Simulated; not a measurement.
in.yaml

```yaml
crystal:
  periodic: [false, false, false]
  atoms:
    - {symbol: C, position_ang: [0.000000, -0.180194, 0.000000]}
    - {symbol: H, position_ang: [0.000000, 1.073601, -1.537112]}
    - {symbol: H, position_ang: [0.000000, 1.073601, 1.537112]}
basis:
  gaussian: {orbitals: cc-pVDZ}
magnetization: {spin_polarized: false}
hamiltonian: {xc: {name: r2SCAN}}
correlation: {method: bccd_t, electrons: outside_noble_gas}
```

```sh
$ dft run in.yaml --threads 1 --pin off --events-out ev --progress --plain --max-ram 2393MiB
```

The program prints:

```
224 factors; integrals over basis functions are off by at most 4.1e-4 eV
mean field evaluation 1: about -1058.0706 eV, gradient 5.5e0 eV
mean field evaluation 2: about -1058.0697 eV, gradient 5.5e0 eV
mean field evaluation 4: about -1058.2007 eV, gradient 9.6e-1 eV
mean field evaluation 8: about -1058.2052 eV, gradient 3.2e-3 eV
mean field evaluation 16: about -1053.6376 eV, gradient 3.2e0 eV
mean field -1058.20520324 eV, -38.8883239418 hartree, gradient 1.2e-6 eV, S^2 0.000000; 1 other end points of the search recorded, 0 dependent functions left out; unrestricted orbitals would lower it
mean field evaluation 32: about -1052.7540 eV, gradient 2.2e0 eV
unrestricted determinant -1052.98858004 eV, -38.6966165753 hartree, S^2 1.4976
1 core orbitals not correlated: weight in the atoms' cores, before any rotation towards them, 1.000 or more for the frozen orbitals, at most 0.000 for the correlated occupied ones
reference -1050.48975868 eV, -38.6047865839 hartree; 3, 3 occupied and 20, 20 virtual orbitals, 224 factors
second order -4.53094090 eV of doubles, -0.25976430 eV of singles
cycle   1  -5.08620393 eV  change   -3.1e-1 eV  update   1.4e-1
cycle   2  -5.45307251 eV  change   -3.7e-1 eV  update   7.7e-2
cycle   3  -5.85664316 eV  change   -4.0e-1 eV  update   4.5e-2
cycle   4  -5.86853840 eV  change   -1.2e-2 eV  update   1.1e-2
cycle   5  -5.87997577 eV  change   -1.1e-2 eV  update   5.8e-3
cycle   6  -5.88636583 eV  change   -6.4e-3 eV  update   3.1e-3
cycle   7  -5.88731564 eV  change   -9.5e-4 eV  update   1.1e-3
cycle   8  -5.88801623 eV  change   -7.0e-4 eV  update   3.2e-4
cycle   9  -5.88821529 eV  change   -2.0e-4 eV  update   1.2e-4
cycle  10  -5.88828418 eV  change   -6.9e-5 eV  update   4.9e-5
cycle  11  -5.88828642 eV  change   -2.2e-6 eV  update   1.8e-5
cycle  12  -5.88828541 eV  change    1.0e-6 eV  update   6.2e-6
perturbative correction -0.32123297 eV, -0.0118050941 hartree
Total energy: -1056.69927707 eV, -38.8329821757 hartree
```

Ran on 1 thread of Arm Neoverse V2, shared host: 0.81 s wall, 0.07 GiB peak host memory.
